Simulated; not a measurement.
The gradient vanishes at this geometry of C2H2O.

```xyz
5

C     -0.4512     0.2726    -0.0886
O     -0.8275    -0.9553    -0.0295
C      0.7239    -0.0227     0.5087
H     -1.0481     1.1397    -0.3992
H      1.6029    -0.4344     0.0085
```
Charge 0, spin multiplicity 1.

**Question.** Is this stationary point a minimum or a saddle point for PBE/def2-TZVP, restricted? Give the evidence from the Hessian.

**Answer.** Minimum. Vibrational wavenumbers (cm⁻¹): 359, 530, 727, 947, 1125, 1402, 1508, 3055, 3138. Another start of this set ends 75.8 kcal/mol lower at this level (C=C=O; C2v).
